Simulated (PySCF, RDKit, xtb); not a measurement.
# Which structure has the formula SiSO?, part 2 of 2

Only the formula SiSO is given. Aim: find the structure of lowest free energy at 298.15 K, then its properties.

xtb, the unnamed code and PySCF; isolated molecules.

### 12 Density, orbitals and dipole (PBE0/def2-TZVPD)

input.py

```python
import pyscf.grad
from pyscf import gto, dft

mol = gto.M(
    atom=[
    ('O', (0.434780, 0.096279, 0.447073)),
    ('S', (-0.520350, 3.290607, -0.405868)),
    ('Si', (0.012830, 1.507371, 0.070035)),
],
    verbose=3,
    max_memory=3720,
    basis='def2-tzvpd',
)

mf = dft.RKS(mol, xc='pbe0')
mf = mf.density_fit(auxbasis='def2-universal-jkfit')
mf.conv_tol = 1e-09
mf.grids.level = 3
mf.max_cycle = 100
mf.kernel()
if not mf.converged:
    mf = mf.newton().run(mf.mo_coeff, mf.mo_occ)

energy = mf.e_tot
print('E(%s) = %.9f' % ('PBE0', energy))
grad = mf.Gradients().kernel()
dip = mf.dip_moment()
pop, q = mf.mulliken_pop()
```

Command:

```console
$ OMP_NUM_THREADS=2 python input.py
```

Output:

```text
converged SCF energy = -762.650566575861
E(PBE0) = -762.650566576
--------------- DFRKS gradients ---------------
         x                y                z
0 O     0.0040374173    -0.0135014924     0.0035677895
1 S    -0.0010079674     0.0033763288    -0.0009039198
2 Si    -0.0030115058     0.0100713586    -0.0027057649
----------------------------------------------
Dipole moment(X, Y, Z, Debye): -0.44065,  1.47346, -0.39432
 ** Mulliken pop  **
pop of  0 O 1s            0.79377
pop of  0 O 2s            1.17672
pop of  0 O 3s            0.61135
pop of  0 O 4s            0.94251
pop of  0 O 5s            0.31150
pop of  0 O 6s            0.03683
pop of  0 O 2px           0.61403
pop of  0 O 2py           0.58948
pop of  0 O 2pz           0.61450
pop of  0 O 3px           0.63098
pop of  0 O 3py           0.59145
pop of  0 O 3pz           0.63175
pop of  0 O 4px           0.32086
pop of  0 O 4py           0.18558
pop of  0 O 4pz           0.32353
pop of  0 O 5px           0.00866
pop of  0 O 5py          -0.00519
pop of  0 O 5pz           0.00894
pop of  0 O 3dxy          0.00046
pop of  0 O 3dyz          0.00045
pop of  0 O 3dz^2         0.00021
pop of  0 O 3dxz          0.00007
pop of  0 O 3dx2-y2       0.00050
pop of  0 O 4dxy          0.00523
pop of  0 O 4dyz          0.00522
pop of  0 O 4dz^2         0.00202
pop of  0 O 4dxz          0.00080
pop of  0 O 4dx2-y2       0.00466
pop of  0 O 5dxy          0.00158
pop of  0 O 5dyz          0.00183
pop of  0 O 5dz^2         0.00005
pop of  0 O 5dxz          0.00035
pop of  0 O 5dx2-y2      -0.00038
pop of  0 O 4f-3          0.00020
pop of  0 O 4f-2          0.00008
pop of  0 O 4f-1          0.00015
pop of  0 O 4f+0          0.00008
pop of  0 O 4f+1          0.00002
pop of  0 O 4f+2          0.00013
pop of  0 O 4f+3          0.00020
pop of  1 S 1s            2.01020
pop of  1 S 2s            0.47562
pop of  1 S 3s            1.48204
pop of  1 S 4s            1.11630
pop of  1 S 5s            0.80802
pop of  1 S 6s            0.06675
pop of  1 S 2px           1.39709
pop of  1 S 2py           1.38893
pop of  1 S 2pz           1.39725
pop of  1 S 3px           0.55483
pop of  1 S 3py           0.55832
pop of  1 S 3pz           0.55476
pop of  1 S 4px           0.31762
pop of  1 S 4py           0.27880
pop of  1 S 4pz           0.31840
pop of  1 S 5px           0.82417
pop of  1 S 5py           0.66097
pop of  1 S 5pz           0.82745
pop of  1 S 6px           0.44655
pop of  1 S 6py           0.27714
pop of  1 S 6pz           0.44994
pop of  1 S 7px           0.01454
pop of  1 S 7py           0.00432
pop of  1 S 7pz           0.01474
pop of  1 S 3dxy          0.00507
pop of  1 S 3dyz          0.00483
pop of  1 S 3dz^2         0.00249
pop of  1 S 3dxz          0.00068
pop of  1 S 3dx2-y2       0.00619
pop of  1 S 4dxy          0.00967
pop of  1 S 4dyz          0.00953
pop of  1 S 4dz^2         0.00402
pop of  1 S 4dxz          0.00143
pop of  1 S 4dx2-y2       0.00953
pop of  1 S 5dxy          0.00406
pop of  1 S 5dyz          0.00423
pop of  1 S 5dz^2         0.00117
pop of  1 S 5dxz          0.00070
pop of  1 S 5dx2-y2       0.00236
pop of  1 S 4f-3          0.00105
pop of  1 S 4f-2          0.00040
pop of  1 S 4f-1          0.00075
pop of  1 S 4f+0          0.00042
pop of  1 S 4f+1          0.00011
pop of  1 S 4f+2          0.00067
pop of  1 S 4f+3          0.00101
pop of  2 Si 1s           2.00480
pop of  2 Si 2s           0.57365
pop of  2 Si 3s           1.39311
pop of  2 Si 4s           0.92922
pop of  2 Si 5s           0.17448
pop of  2 Si 6s          -0.04830
pop of  2 Si 2px          1.36926
pop of  2 Si 2py          1.38704
pop of  2 Si 2pz          1.36891
pop of  2 Si 3px          0.56784
pop of  2 Si 3py          0.55516
pop of  2 Si 3pz          0.56809
pop of  2 Si 4px          0.16178
pop of  2 Si 4py          0.23990
pop of  2 Si 4pz          0.16023
pop of  2 Si 5px          0.36971
pop of  2 Si 5py          0.44447
pop of  2 Si 5pz          0.36822
pop of  2 Si 6px          0.09034
pop of  2 Si 6py         -0.01633
pop of  2 Si 6pz          0.09246
pop of  2 Si 3dxy         0.06176
pop of  2 Si 3dyz         0.06271
pop of  2 Si 3dz^2        0.02157
pop of  2 Si 3dxz         0.00992
pop of  2 Si 3dx2-y2      0.04774
pop of  2 Si 4dxy         0.08252
pop of  2 Si 4dyz         0.08628
pop of  2 Si 4dz^2        0.02326
pop of  2 Si 4dxz         0.01428
pop of  2 Si 4dx2-y2      0.04614
pop of  2 Si 5dxy        -0.00074
pop of  2 Si 5dyz        -0.00007
pop of  2 Si 5dz^2       -0.00176
pop of  2 Si 5dxz         0.00016
pop of  2 Si 5dx2-y2     -0.00532
pop of  2 Si 4f-3         0.01745
pop of  2 Si 4f-2         0.00710
pop of  2 Si 4f-1         0.01249
pop of  2 Si 4f+0         0.00640
pop of  2 Si 4f+1         0.00190
pop of  2 Si 4f+2         0.01103
pop of  2 Si 4f+3         0.01491
 ** Mulliken atomic charges  **
charge of    0O =     -0.41116
charge of    1S =     -0.31511
charge of    2Si =      0.72627
```

Wall time 8.7 s (2 threads of Intel Xeon Platinum 8259CL at 2.50GHz (Skylake/Cascade Lake), shared host); peak memory 0.93 GiB.

### 13 Electronic excitations (TD-PBE0/def2-SVPD)

An in-house driver calls PySCF's response routines at TD-PBE0/def2-SVPD; it has no typed input.

Output:

```text
coarse grid: 4336 points
cycle   1  E = -762.0512166405  dE =  4.290e-01  |g| = 8.906e-01  |ddm| = 2.400e+00
cycle   2  E = -760.2378004235  dE =  1.813e+00  |g| = 2.831e+00  |ddm| = 2.760e+00
cycle   3  E = -762.1899165755  dE = -1.952e+00  |g| = 3.540e-01  |ddm| = 2.119e+00
cycle   4  E = -762.2184254814  dE = -2.851e-02  |g| = 2.357e-01  |ddm| = 7.194e-01
cycle   5  E = -762.2370846629  dE = -1.866e-02  |g| = 2.968e-02  |ddm| = 2.894e-01
cycle   6  E = -762.2373174162  dE = -2.328e-04  |g| = 1.002e-02  |ddm| = 4.118e-02
cycle   7  E = -762.2373448949  dE = -2.748e-05  |g| = 1.391e-03  |ddm| = 1.052e-02
cycle   8  E = -762.2373453894  dE = -4.945e-07  |g| = 2.128e-04  |ddm| = 1.743e-03
final grid: 34880 points
cycle   9  E = -762.3241162935  dE =  4.341e-06  |g| = 8.597e-03  |ddm| = 3.020e-02
cycle  10  E = -762.3240530855  dE =  6.321e-05  |g| = 1.945e-02  |ddm| = 2.158e-02
cycle  11  E = -762.3241307576  dE = -7.767e-05  |g| = 1.975e-03  |ddm| = 1.500e-02
cycle  12  E = -762.3241319050  dE = -1.147e-06  |g| = 4.296e-04  |ddm| = 2.551e-03
cycle  13  E = -762.3241319709  dE = -6.596e-08  |g| = 2.837e-05  |ddm| = 6.574e-04
cycle  14  E = -762.3241319712  dE = -2.889e-10  |g| = 8.816e-06  |ddm| = 4.131e-05
converged SCF energy = -762.3241319712

Static polarisability (au): isotropic 47.651, principal 38.248 38.248 66.458

Singlet excitations
state   eV       nm        f      main configurations
  1   4.2422    292.3   0.00579   H->L 0.99
  2   4.2422    292.3   0.00579   H-1->L 0.99
  3   5.5488    223.4   0.00000   H->L+1 0.50, H-1->L+2 0.50
  4   5.7291    216.4   0.00000   H-1->L+2 0.49, H->L+1 0.49
  5   5.7291    216.4   0.00000   H->L+2 0.49, H-1->L+1 0.49
  6   5.9025    210.1   0.05524   H-2->L 0.97
  7   5.9025    210.1   0.05524   H-3->L 0.97
  8   6.3063    196.6   0.00000   H-4->L 0.62, H-1->L+1 0.18, H->L+2 0.18

Triplet excitations (Tamm-Dancoff, eV): 3.7879 3.7879 4.7597
```

Run time: 3.6 s. Hardware: 2 threads of Intel Xeon Platinum 8259CL at 2.50GHz (Skylake/Cascade Lake), shared host; peak memory 0.25 GiB.

The roots found:

| excited state | energy (eV) | strength |
| --- | --- | --- |
| 1 | 4.242 | 0.0058 |
| 2 | 4.242 | 0.0058 |
| 3 | 5.549 | 0.0000 |
| 4 | 5.729 | 0.0000 |
| 5 | 5.729 | 0.0000 |
| 6 | 5.902 | 0.0552 |
| 7 | 5.902 | 0.0552 |
| 8 | 6.306 | 0.0000 |

### 14 NMR shieldings (GIAO PBE0/pcSseg-1)

An in-house driver calls PySCF's response routines at GIAO PBE0/pcSseg-1; it has no typed input.

Output:

```text
coarse grid: 4336 points
cycle   1  E = -762.3238208975  dE =  4.586e-01  |g| = 9.435e-01  |ddm| = 2.065e+00
cycle   2  E = -760.3526180482  dE =  1.971e+00  |g| = 2.960e+00  |ddm| = 2.923e+00
cycle   3  E = -762.4513537052  dE = -2.099e+00  |g| = 4.415e-01  |ddm| = 2.474e+00
cycle   4  E = -762.5003252675  dE = -4.897e-02  |g| = 2.613e-01  |ddm| = 7.675e-01
cycle   5  E = -762.5209571409  dE = -2.063e-02  |g| = 3.556e-02  |ddm| = 2.706e-01
cycle   6  E = -762.5212851315  dE = -3.280e-04  |g| = 1.079e-02  |ddm| = 3.475e-02
cycle   7  E = -762.5213122170  dE = -2.709e-05  |g| = 2.171e-03  |ddm| = 1.025e-02
cycle   8  E = -762.5213134494  dE = -1.232e-06  |g| = 4.290e-04  |ddm| = 2.278e-03
final grid: 34880 points
cycle   9  E = -762.5510502147  dE =  7.499e-06  |g| = 1.048e-02  |ddm| = 1.367e-02
cycle  10  E = -762.5509575923  dE =  9.262e-05  |g| = 2.415e-02  |ddm| = 2.139e-02
cycle  11  E = -762.5510689024  dE = -1.113e-04  |g| = 2.485e-03  |ddm| = 1.579e-02
cycle  12  E = -762.5510705789  dE = -1.677e-06  |g| = 4.389e-04  |ddm| = 2.681e-03
cycle  13  E = -762.5510706433  dE = -6.436e-08  |g| = 4.316e-05  |ddm| = 5.581e-04
cycle  14  E = -762.5510706438  dE = -4.840e-10  |g| = 9.237e-06  |ddm| = 4.235e-05
converged SCF energy = -762.5510706438

GIAO shielding tensors (ppm)
atom      isotropic    diamagn.    paramagn.     s11        s22        s33       span
  0 O       63.314     393.412    -330.097   -113.217   -113.212    416.373    529.589
  1 S      807.530    1058.019    -250.490    679.917    679.930   1062.741    382.824
  2 Si     265.987     884.313    -618.327    -43.706    -43.705    885.372    929.078
```

Run time: 3.3 s. Hardware: 2 threads of Intel Xeon Platinum 8259CL at 2.50GHz (Skylake/Cascade Lake), shared host; peak memory 0.23 GiB.

Isotropic shieldings, averaged over atoms that the bond graph makes equivalent (absolute, not shifts):

| atoms | shielding (ppm) |
| --- | --- |
| O1 | 63.3 |
| S2 | 807.5 |
| Si3 | 266.0 |

### 15 The cation at the same geometry (PBE0/def2-TZVPD)

calc.py

```python
from pyscf import gto, dft

mol = gto.M(
    atom=[
    ('O', (0.434780, 0.096279, 0.447073)),
    ('S', (-0.520350, 3.290607, -0.405868)),
    ('Si', (0.012830, 1.507371, 0.070035)),
],
    basis='def2-tzvpd',
    max_memory=3720,
    verbose=3,
    charge=1,
    spin=1,
)

myscf = dft.UKS(mol, xc='pbe0')
myscf = myscf.density_fit(auxbasis='def2-universal-jkfit')
myscf.max_cycle = 100
myscf.grids.level = 3
myscf.conv_tol = 1e-09
myscf.kernel()
if not myscf.converged:
    myscf = myscf.newton().run(myscf.mo_coeff, myscf.mo_occ)
for _ in range(3):
    mo, _, stable, _ = myscf.stability(return_status=True)
    if stable:
        break
    myscf.kernel(myscf.make_rdm1(mo, myscf.mo_occ))

energy = myscf.e_tot
print('E(%s) = %.9f' % ('PBE0', energy))
```

Command:

```console
$ OMP_NUM_THREADS=2 python calc.py
```

Output:

```text
WARN: HOMO -0.333458864298233 >= LUMO -0.333458864298233

converged SCF energy = -762.242811001536  <S^2> = 0.77899562  2S+1 = 2.0287884
<class 'pyscf.df.df_jk.DFUKS'> wavefunction is stable in the internal stability analysis
E(PBE0) = -762.242811002
```

It took 43 s on 2 threads of Intel Xeon Platinum 8259CL at 2.50GHz (Skylake/Cascade Lake), shared host; peak memory 0.47 GiB.

### 16 The anion at the same geometry (PBE0/def2-TZVPD)

geometry.xyz

```xyz
3
OSSi
O      0.434780     0.096279     0.447073
S     -0.520350     3.290607    -0.405868
Si     0.012830     1.507371     0.070035
```

input.py

```python
from pyscf import gto, dft

molecule = gto.M(
    atom='geometry.xyz',
    charge=-1,
    verbose=3,
    spin=1,
    basis='def2-tzvpd',
    max_memory=3720,
)

mf = dft.UKS(molecule)
mf.xc = 'pbe0'
mf = mf.density_fit(auxbasis='def2-universal-jkfit')
mf.conv_tol = 1e-09
mf.max_cycle = 100
mf.grids.level = 3
mf.kernel()
if not mf.converged:
    mf = mf.newton().run(mf.mo_coeff, mf.mo_occ)
for _ in range(3):
    mo, _, stable, _ = mf.stability(return_status=True)
    if stable:
        break
    mf.kernel(mf.make_rdm1(mo, mf.mo_occ))

e_tot = mf.e_tot
print('E = %.10f Eh' % e_tot)
```

Command:

```console
$ OMP_NUM_THREADS=2 python input.py
```

Output:

```text
WARN: HOMO -0.149834021442054 >= LUMO -0.149834021442054

converged SCF energy = -762.69270135225  <S^2> = 0.75903467  2S+1 = 2.0090144
<class 'pyscf.df.df_jk.DFUKS'> wavefunction is stable in the internal stability analysis
E = -762.6927013522 Eh
```

Wall time 42 s (2 threads of Intel Xeon Platinum 8259CL at 2.50GHz (Skylake/Cascade Lake), shared host); peak memory 0.47 GiB.

### 17 The triplet at the same geometry (PBE0/def2-TZVPD)

input.py

```python
from pyscf import gto, dft

mol = gto.M(
    atom='O 0.434780 0.096279 0.447073; S -0.520350 3.290607 -0.405868; Si 0.012830 1.507371 0.070035',
    charge=0,
    max_memory=3720,
    basis='def2-tzvpd',
    spin=2,
    verbose=3,
)

mf = dft.UKS(mol)
mf.xc = 'pbe0'
mf = mf.density_fit(auxbasis='def2-universal-jkfit')
mf.conv_tol = 1e-09
mf.max_cycle = 100
mf.grids.level = 3
mf.kernel()
if not mf.converged:
    mf = mf.newton().run(mf.mo_coeff, mf.mo_occ)
for _ in range(3):
    mo, _, stable, _ = mf.stability(return_status=True)
    if stable:
        break
    mf.kernel(mf.make_rdm1(mo, mf.mo_occ))

etot = mf.e_tot
print(f'total energy: {etot:.8f} hartree')
```

Command:

```console
$ OMP_NUM_THREADS=2 python input.py
```

Output:

```text
WARN: HOMO -0.149834021442054 >= LUMO -0.333458864298233

WARN: HOMO -0.0578351779981432 >= LUMO -0.149712059015101

WARN: HOMO -0.194928131988384 >= LUMO -0.240989035658622

WARN: HOMO -0.189371311888891 >= LUMO -0.280781275380421

WARN: HOMO -0.195062232565171 >= LUMO -0.258267392669893

WARN: HOMO -0.192679656218367 >= LUMO -0.251965725985897

WARN: HOMO -0.195068175308435 >= LUMO -0.2508490243411

WARN: HOMO -0.193971963003989 >= LUMO -0.249255711183991

WARN: HOMO -0.194039122853511 >= LUMO -0.249039247246991

WARN: HOMO -0.193961018572821 >= LUMO -0.248839267630572

WARN: HOMO -0.193969975840098 >= LUMO -0.248791243641563

WARN: HOMO -0.193954287823779 >= LUMO -0.248747467888812

WARN: HOMO -0.193972734863877 >= LUMO -0.248792504800065

WARN: HOMO -0.193974998811115 >= LUMO -0.248792469010375

WARN: HOMO -0.193974336924107 >= LUMO -0.24879256595019

converged SCF energy = -762.51534633377  <S^2> = 2.0123744  2S+1 = 3.0082383
<class 'pyscf.df.df_jk.DFUKS'> wavefunction is stable in the internal stability analysis
total energy: -762.51534633 hartree
```

Wall time 53 s (2 threads of Intel Xeon Platinum 8259CL at 2.50GHz (Skylake/Cascade Lake), shared host); peak memory 0.47 GiB.

### 18 Stability of the closed-shell solution (PBE0/def2-SVP)

input.py

```python
from pyscf import gto, dft

mol = gto.M(
    atom='''
O    0.434780   0.096279   0.447073
S   -0.520350   3.290607  -0.405868
Si   0.012830   1.507371   0.070035
''',
    verbose=3,
    basis='def2-svp',
    max_memory=3720,
)

mf = dft.RKS(mol, xc='pbe0')
mf = mf.density_fit(auxbasis='def2-universal-jkfit')
mf.grids.level = 3
mf.max_cycle = 100
mf.kernel()
if not mf.converged:
    mf = mf.newton().run(mf.mo_coeff, mf.mo_occ)

etot = mf.e_tot
print('E = %.10f Eh' % etot)
mo_i, mo_e, stable_i, stable_e = mf.stability(internal=True, external=True, return_status=True)
print('stable: internal', stable_i, 'external', stable_e)
```

Command:

```console
$ OMP_NUM_THREADS=2 python input.py
```

Output:

```text
converged SCF energy = -762.307718362367
E = -762.3077183624 Eh
<class 'pyscf.df.df_jk.DFRKS'> wavefunction is stable in the internal stability analysis
<class 'pyscf.df.df_jk.DFRKS'> wavefunction is stable in the real -> complex stability analysis
<class 'pyscf.df.df_jk.DFRKS'> wavefunction is stable in the RHF/RKS -> UHF/UKS stability analysis
stable: internal True external True
```

It took 11 s on 2 threads of Intel Xeon Platinum 8259CL at 2.50GHz (Skylake/Cascade Lake), shared host; peak memory 0.3 GiB.

### 19 What came out

This closing draws on all 2 parts.

```
                                           quantity                                                                                                               value
                             lowest structure found                                                                                                   O=[Si]=S, singlet
                                      next finalist                                                                  [O]1[Si][S]1 ‡, singlet, 28.7 kcal/mol higher in G
          share at equilibrium, among the finalists                                                                                                             100.0 %
                                             funnel  6 starts, 4 minima at GFN2-xTB from these starts (7 with those found later), 7 screening runs, 3 relaxed, 3 ranked
              lowest excitation (TD-PBE0/def2-SVPD)                                                                                                 4.24 eV (f = 0.006)
lowest triplet excitation, same level, Tamm-Dancoff                                                                                                             3.79 eV
```

In words: The lowest structure found is `O=[Si]=S`. The margin of 28.7 kcal/mol over the next finalist is beyond the usual error of the last level; it says nothing of structures that weren't ranked. GFN2-xTB, r2SCAN-D4/def2-SVP, PBE0-D4/def2-SVP, HF/def2-TZVPP and MP2/def2-TZVPP already put its bonding pattern lowest among the structures in one piece; HF/STO-3G favours the singlet [O]1[Si][S]1 ‡. A large T1 diagnostic among the finalists warns that one reference determinant may not suffice. It concerns: the winner; the finalist [O]1[Si][S]1 ‡ (singlet); the finalist [Si][O][S] ‡ (singlet). The search is not exhaustive (a finite list of starts, one conformer a finalist), so a lower isomer can't be ruled out.

‡ marks the bonded skeleton alone, with all bonds drawn single: no Lewis structure was assigned that passes a check against the bond lengths.
